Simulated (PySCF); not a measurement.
Identify the compound

The spectra below were simulated for a compound C5H9P.

¹H NMR (400 MHz, computed): δ 9.19 (m, 1H), 7.37 (m, 1H), 6.21 (m, 1H), 6.18 (m, 1H), 2.71 (m, 2H), 1.16 (t, 3H).

¹³C{¹H} NMR (computed): δ 210.6 (CH), 158.2 (CH), 136.5 (CH2), 35.2 (CH2), 19.3 (CH3).

PySCF 2.14 calculation with structure optimised with GFN2-xTB and σ from GIAO-PBE0/pcSseg-1; single conformer, fast rotation and ring inversion assumed for equivalent nuclei, no relativistic terms, no solvent model.

Scale: TMS for ¹H and ¹³C (reference shieldings calculated alike).

Q: Choose the structure that fits.
A. C1CC1P1CC1
B. CC(C)CC#P
C. C=C/P=C/CC
D. C=PC1CCC1
E. CC(C)(C)C#P
F. C=C(C)/P=C/C

A: C. 

- 5 carbon signals for 5 carbons: no two carbons are equivalent.
- Carbon types of the structure: 2 × CH, 2 × CH2, 1 × CH3, which accounts for all hydrogens.
- δC 210.6: carbon double-bonded to a heavier main-group atom.
- δC 158.2: alkene CH; as expected for a trigonal carbon in a double bond.
- δC 136.5: terminal =CH2 carbon; as expected for a trigonal carbon in a double bond.
- δH 9.19: hydrogen on a carbon double-bonded to a heavier main-group atom.
- δH 7.37: hydrogen on an alkene CH; a vinylic proton, deshielded by the sp2 carbon and the C=C anisotropy.

The others: CC(C)(C)C#P would give 3 carbon signals, not 5; C=C(C)/P=C/C would give 5 signals for carbon-bound and other non-exchanging H, not 6; C=PC1CCC1 would give 4 carbon signals, not 5; C1CC1P1CC1 would give 3 carbon signals, not 5; CC(C)CC#P would give 4 carbon signals, not 5.

Splittings by ³¹P in the carbon and heteronuclear signals aren't shown, as no couplings were computed. Shifts are as computed. Against solution values, carbons near 30 ppm lie about +3 ppm off and those near 130 ppm about +5 ppm. Of 1211 compounds with measured shifts, 218 miss one by over three times the rms of a fit or turn the order of signals round; such compounds aren't used in these exercises. Multiplicities follow the n + 1 count of equivalent neighbours, as no J values were calculated; m marks all less simple cases, F and P coupling included.

Cost: 6 timed runs behind this (PBE0/pcSseg-1 NMR shielding; inputs of 15 atoms) needed 15 to 48 s of wall time each (median 16 s), on one thread of Arm Neoverse V1 or Arm Neoverse V2 (where recorded). Some hosts were shared with other jobs.
